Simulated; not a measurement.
# ClFHSi: ladder of basis sets, by script

Wanted for ClFHSi: a ladder of basis sets.

Program: the Python package of the program. The levels of theory stand in the script. These are calculated values, not measurements.

### 1 The system

Bond lengths: F1–Si2 1.620 Å, Si2–Cl3 2.009 Å, Si2–H4 1.445 Å. Angles: F1–Si2–Cl3 105.9°, F1–Si2–H4 102.9°, Cl3–Si2–H4 115.7°.

The script holds or builds the structure itself.

### 2 The code

clfhsi.py reads:

```python
import dft as az
from ase import Atoms

params = {
    "method": "mp2",
}

atoms = Atoms(["F", "Si", "Cl", "H"], positions=[
    [-0.99295, -0.34231, 1.0625],
    [-0.20489, -0.22321, -0.34744],
    [1.73263, -0.54664, 0.07547],
    [-0.53479, 1.11216, -0.79053],
])
clfhsi = az.Crystal.molecule_from_ase(atoms)

base = clfhsi.calculation()
base = base.correlation(params["method"]).spin("collinear", total=1)

energies = {}
for basis in ["cc-pVDZ", "cc-pVTZ"]:
    rep = base.basis(gaussian=basis).run(threads=1, backend="cpu").report
    size = rep["n_frozen"] + rep["n_occupied"][0] + rep["n_virtual"][0]
    energies[basis] = (rep["reference_energy_ev"] / 27.211386246, rep["free_energy_ev"] / 27.211386246)
    print(f"{basis:14s} {size:4d} orbitals  reference {energies[basis][0]:14.6f} Ha  total {energies[basis][1]:14.6f} Ha")

small, large = (energies[b][1] - energies[b][0] for b in ("cc-pVDZ", "cc-pVTZ"))
limit = (3 ** 3 * large - 2 ** 3 * small) / (3 ** 3 - 2 ** 3)
print(f"correlation energy: {small:.6f} and {large:.6f} Ha, extrapolated {limit:.6f} Ha")
print(f"share caught by the larger set: {100 * large / limit:.1f} %")
```

### 3 The calls as engine input

The package turns the script's settings into the engine's input (first run):

```yaml
crystal:
  periodic: [false, false, false]
  atoms:
    - { symbol: F, position_ang: [-0.99295, -0.34231, 1.0625] }
    - { symbol: Si, position_ang: [-0.20489, -0.22321, -0.34744] }
    - { symbol: Cl, position_ang: [1.73263, -0.54664, 0.07547] }
    - { symbol: H, position_ang: [-0.53479, 1.11216, -0.79053] }
basis:
  gaussian:
    orbitals: cc-pVDZ
magnetization:
  spin_polarized: true
  initial_magnetization: 1.0
correlation:
  method: mp2
```

### 4 Launch

On the command line:

```console
python clfhsi.py
```

Standard output:

```text
cc-pVDZ          55 orbitals  reference    -848.517919 Ha  total    -848.915458 Ha
cc-pVTZ         112 orbitals  reference    -848.598238 Ha  total    -849.133968 Ha
correlation energy: -0.397539 and -0.535730 Ha, extrapolated -0.593916 Ha
share caught by the larger set: 90.2 %
```

It took 4.3 s on 1 thread of Arm Neoverse N1, shared host; peak memory 0.26 GiB.

### 5 Inputs of later runs

The engine's inputs for the other runs:

Run 2, against run 1:

```diff
@@ -10 +10 @@
-    orbitals: cc-pVDZ
+    orbitals: cc-pVTZ
```

### 6 Run by run

From the records of these 2 runs:

```tsv
run	basis	energy (eV)	<S²>	iterations in all	CPU time (s)
1	cc-pVDZ	-23100.1664	0.75	16	0.93
2	cc-pVTZ	-23106.1124	0.75	12	2.7
```

Correlation energies (total less mean field):

```tsv
basis	correlation (eV)	share of the last	miss against the last (eV)	CPU time (s)
cc-pVDZ	-10.818	74.2 %	+3.760	0.93
cc-pVTZ	-14.578	100.0 %	+0.000	2.7
```

### 7 Results

```
                       quantity         value
extrapolated correlation energy  -0.593916 Ha
                  runs compared             2
   correlation energy, last run    -14.578 eV
```

Against cc-pVDZ: cc-pVTZ -218.5 mHa. The last step alone is -218.51 mHa. From the first set to the last the time grows from 0.9 to 2.7 s. Reading the output:
- The drop along the ladder measures the basis error, and is no property of the molecule.
- The geometry is a force-field or estimated start, not a minimum of this method, and the last set is no limit. Much of the fall in a total is atomic energy, which cancels in bond and reaction energies.
- Inner cores stay frozen, so this is valence correlation.
- For Al to Cl the sets with a tight d function, cc-pV(X+d)Z, are usual.
- An extrapolation from small basis sets is rough.
